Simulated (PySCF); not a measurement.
Species: C3H7OS (charge -1).
Bonds: C1–O2, O2–C3, C3–C4, C4–S5. Hydrogens: H6, H7, H8 on C1; H9, H10 on C3; H11, H12 on C4.

Torsions of this conformer, `[CH3:1][O:2][CH2:3][CH2:4][S-:5]`: C1–O2–C3–C4 76°, O2–C3–C4–S5 -78°.

The closed-shell ground state was solved at several levels (PySCF, density fitting, gas phase, non-relativistic). Isolated species at its PBE0-D3(BJ)/def2-SVP geometry (one conformer only). The geometry's basis has no diffuse functions, a weakness for an anion. Where the HOMO energy is positive, the finite basis confines the outermost electrons. No diffuse functions stand in pcSseg-1 and pcSseg-2, which bears on an anion's orbital energies.

```json
{"level": "PBE0/pcSseg-1", "basis functions": "127", "total energy (Eh)": "-591.5447", "HOMO (eV)": "0.39", "LUMO (eV)": "5.72", "gap (eV)": "5.33"}
{"level": "B3LYP/def2-SVPD", "basis functions": "166", "total energy (Eh)": "-591.7318", "HOMO (eV)": "0.06", "LUMO (eV)": "4.02", "gap (eV)": "3.96"}
```

(1) What might wB97X-D/pcSseg-2 (285 basis functions) give for the same quantities?

(2) Over all these levels, which gives the widest orbital gap and which the narrowest?

Answers

(1) Total energy -591.9858 Eh, HOMO -1.76 eV, LUMO 6.01 eV, gap 7.77 eV.

(2) wB97X-D/pcSseg-2 (range-separated hybrid) has the widest, 7.77 eV, and B3LYP/def2-SVPD (global hybrid, 20 % exact exchange) the narrowest, 3.96 eV. Functional and basis both differ between the two, so the spread mixes both effects.

The pairwise dispersion term of wB97X-D wasn't added to the energies; at a given geometry it leaves orbitals and properties as they are.

Wall-clock times with 12 atoms in the input: PBE0/pcSseg-1 NMR shielding, 9.7 s; wB97X-D/pcSseg-2 NMR shielding, 43 s; TDDFT B3LYP/def2-SVPD, 53 s. They ran on one thread (processor not recorded). The times give a sense of scale, and aren't a controlled comparison.
